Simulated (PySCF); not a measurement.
PySCF input:

```python
from pyscf import gto, scf, mp, cc as ccmod

mol = gto.M(
    atom='''
    Cl   -0.00000000   -0.00000000   -0.07122178
    H     0.00000000    0.00000000    1.21077034
    ''',
    basis='cc-pvdz',
    charge=0,
    spin=0,
    verbose=4,
)

mf = scf.RHF(mol)
mf.conv_tol = 1e-10
mf.max_cycle = 100
mf.kernel()
mp2 = mp.MP2(mf, frozen=5).run()
cc = ccmod.CCSD(mf, frozen=5)
cc.max_cycle = 100
cc.kernel()
et = cc.ccsd_t()
print(f'E(CCSD(T)) = {cc.e_tot + et:.9f}')
```

Q: What final total energy does it print?

A: -460.25460 Eh (CCSD(T)/cc-pVDZ).
